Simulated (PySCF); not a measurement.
# Assigning NMR signals

Atoms are numbered as in `[CH3:1][CH2:2][C:3](=[O:4])[O:5][CH3:6]`. Hydrogens are named by the atom that carries them.

[PySCF: structure optimised with GFN2-xTB; shielding tensors at PBE0/pcSseg-1 (GIAO); single conformer; rapidly exchanging positions averaged; relativity neglected; isolated molecule]

δ = σ(ref) − σ, references computed at the same level: $^{13}$C, $^{1}$H against TMS.

Problem. Assign these signals to the numbered atoms. $^{13}$C{$^{1}$H} NMR (computed): δ 181.2 (C), 53.6 (CH3), 30.3 (CH2), 10.6 (CH3).

Solution. 
181.2 → C3, ester carbonyl carbon: lone-pair donation from the attached heteroatom keeps it upfield of a ketone carbonyl
53.6 → C6, methyl carbon bonded to O: pulled downfield by the heteroatom
30.3 → C2, sp3 CH2 α to a carbonyl: the adjacent C=O deshields it moderately
10.6 → C1, methyl carbon: a saturated carbon with 1 carbon neighbour and no heteroatom attached

Problem. Assign these signals to the numbered atoms. $^{1}$H NMR (400 MHz, computed): δ 3.85 (s, 3H), 2.34 (q, 2H), 1.12 (t, 3H).

Solution. 
3.85 → H(C6), hydrogen on a methyl carbon bonded to O: its carbon carries O, hence the downfield position
2.34 → H(C2), hydrogen on an sp3 CH2 α to a carbonyl: α to C=O
1.12 → H(C1), hydrogen on a methyl carbon

Shifts are as computed. Against solution values, carbons near 30 ppm lie about +3 ppm off and those near 130 ppm about +5 ppm. Of 1211 compounds with measured shifts, 218 miss one by over three times the rms of a fit or turn the order of signals round; such compounds aren't used in these exercises. No couplings were computed; multiplicities are counted from neighbouring protons, with m where these are inequivalent, close in shift, in a saturated or five-membered ring or joined by F or P, and br s for small geminal =CH2 splittings.

Run time: the PBE0/pcSseg-1 NMR shielding run behind this (14 atoms in its input) needed 8.8 s of wall time on one thread (processor not recorded).
